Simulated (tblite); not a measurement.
C₂H₅O, charge -1, singlet, at the geometry of the source list; tblite with GFN1-xTB.

tblite was given this input:
```
$ tblite run mol.xyz --method gfn1 --charge -1 --spin 0 --grad --json tblite.json --no-restart

# file mol.xyz
8

C      1.12145800    -0.48206800     0.00000000
C     -0.04672300     0.47777600     0.00000000
O     -1.23680600    -0.30935500     0.00000000
H     -1.99334600     0.29984000     0.00000000
H     -0.00416600     1.12582200     0.88693300
H     -0.00416600     1.12582200    -0.88693300
H      1.08187600    -1.11892000     0.88588100
H      1.08187600    -1.11892000    -0.88588100
```

It wrote (shortened):

```
xTB calculator
 | screened Coulomb repulsion
 | Coulomb electrostatics
 |  * isotropic Klopman-Ohno-Mataga-Nishimoto electrostatics
 |  * onsite third-order electrostatics
 | DFT-D3(BJ) dispersion correction

halogen bonding energy    0.0000000000000E+00 Eh
repulsion energy          1.0141081184870E-01 Eh
dispersion energy        -1.5282144881287E-03 Eh
number of electrons       2.0000000000000E+01 e
integral cutoff           1.9731147476801E+01 bohr

------------------------------------------------------------
  cycle        total energy    energy error   density error
------------------------------------------------------------
      1     -11.64606314917  -1.1745946E+01   6.6500525E-01
      2     -11.72843147367  -8.2368324E-02   3.6091919E-01
      3     -11.73167613187  -3.2446582E-03   9.0348401E-02
      4     -11.73276253470  -1.0864028E-03   1.0904110E-02
      5     -11.73286854363  -1.0600893E-04   4.6589127E-03
      6     -11.73288725344  -1.8709811E-05   8.9849410E-04
      7     -11.73288775458  -5.0114407E-07   2.9413555E-04
      8     -11.73288777155  -1.6971853E-08   1.8840264E-04
      9     -11.73288780093  -2.9374775E-08   1.4629018E-05
------------------------------------------------------------

electronic energy        -1.1832770398288E+01 Eh
total energy             -1.1732887800928E+01 Eh

Post processing:
 | Mayer-Wiberg bond orders

[Info] Tight-binding results written to 'tblite.txt'
[Info] JSON dump of results written to 'tblite.json'
```
